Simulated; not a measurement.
System: hcp Sc. Method: PBEsol (plane waves, PAW).

Numerical settings: plane-wave cutoff 520 eV, 24×24×12 k mesh (along the axes of the cell as run), Fermi–Dirac smearing 0.024 eV (set by the program), scalar-relativistic PAW data made under PBE.

Computed at the level's own relaxed cell.

Hill averages of the elastic tensor: K = 57.3 GPa, G = 34.1 GPa. Volume 23.649 Å³/atom, mean atomic mass 44.956 u.

Q: Work out the density, the sound velocities of a polycrystal and the elastic Debye temperature, and Pugh's ratio at this level.

A: ρ = 1.66054 × 44.956/23.649 = 3.157 g/cm³. v_l = √[(K + 4G/3)/ρ] = 5.705 km/s and v_t = √(G/ρ) = 3.287 km/s. The mean follows from 3/v_m³ = 1/v_l³ + 2/v_t³: v_m = 3.650 km/s. Θ_D = (ħ/k_B) v_m (6π²/V)^(1/3) = 76.38 K Å s/km × 3.650 × 1.3579 Å⁻¹ = 379 K, counting all atoms of the cell. K/G = 1.68, to be set beside Pugh's rough bound of 1.75 between brittle and ductile metals.
